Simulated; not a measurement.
The input (input.yaml):

```yaml
crystal:
  periodic: [false, false, false]
  atoms:
    - { symbol: Al, position_ang: [0.0, 0.0, -0.115926] }
    - { symbol: F, position_ang: [0.0, 0.0, 1.57316] }
    - { symbol: H, position_ang: [1.42759, 0.0, -0.80172] }
    - { symbol: H, position_ang: [-1.42759, 0.0, -0.80172] }
    - { symbol: F, position_ang: [0.0, 0.0, 3.906207] }
magnetization:
  spin_polarized: true
  initial_magnetization: 1
basis:
  gaussian: { orbitals: def2-SVP }
hamiltonian:
  xc: pbe
  dispersion: d4
relax:
  f_tol: 0.03
  max_steps: 50
```

Command:

```bash
$ dft run input.yaml --threads 1 --pin off --max-ram 2048MiB --backend cpu --events-out ev --progress --plain --runs-dir out
```

Hardware: 1 thread of Arm Neoverse V1, on a shared host.

Roughly how long does this run take, and how much memory?

34 s, with a peak of 0.13 GiB, for 5 ionic steps.
